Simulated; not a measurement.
Surface energy of relaxed, unreconstructed slabs of fcc Pt (J/m²), each level at its own lattice constant:

```tsv
face	atoms in the slab	LDA	PBE	PBEsol
(100)	8	2.45	1.87	2.27
(110)	12	?	1.88	2.31
(111)	6	2.01	1.50	1.85
```

Problem. Estimate the withheld value from the ratio of LDA and PBE on the other faces.

Solution. Ratios: (100) 1.310, (111) 1.340; mean 1.325. For the (110) face: 1.88 × 1.325 = 2.49 J/m². The run gives 2.50 J/m².

The lowest value belongs to the (111) face at every level.

Levels without +SOC have no spin–orbit coupling.

The program's density-functional and Hartree–Fock values are scalar-relativistic unless marked +SOC, with PAW data made under PBE.

The program is a code for electronic structure.
